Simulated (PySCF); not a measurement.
Isomers of C3H6O. Isolated molecules, 0 K electronic values unless said otherwise. One relaxed conformer stands for each flexible species; it need not be the lowest. Strings in code marks are SMILES.

Quantity: electronic energy of isomers of C3H6O relative to `CC(C)=O`, in kJ/mol.

Case: `C/C=C/O` (C–C–O–H torsion 180°). Geometry of `C/C=C/O` (neutral, multiplicity 1, Å):

```xyz
10

C     -1.4801    -0.0743    -0.0514
C     -0.1156     0.4843     0.2044
C      1.0068    -0.1706    -0.0590
O      2.2439     0.3681     0.1866
H     -2.0458     0.5530    -0.7467
H     -1.4266    -1.0781    -0.4776
H     -2.0675    -0.1343     0.8696
H     -0.0417     1.4804     0.6290
H      1.0008    -1.1703    -0.4843
H      2.9258    -0.2582    -0.0706
```

### Question
What electronic energy of isomers of C3H6O relative to `CC(C)=O` does PBE-D3(BJ)/def2-TZVP // B3LYP-D3(BJ)/def2-TZVP (PySCF) give?

### Answer
72.0 kJ/mol.
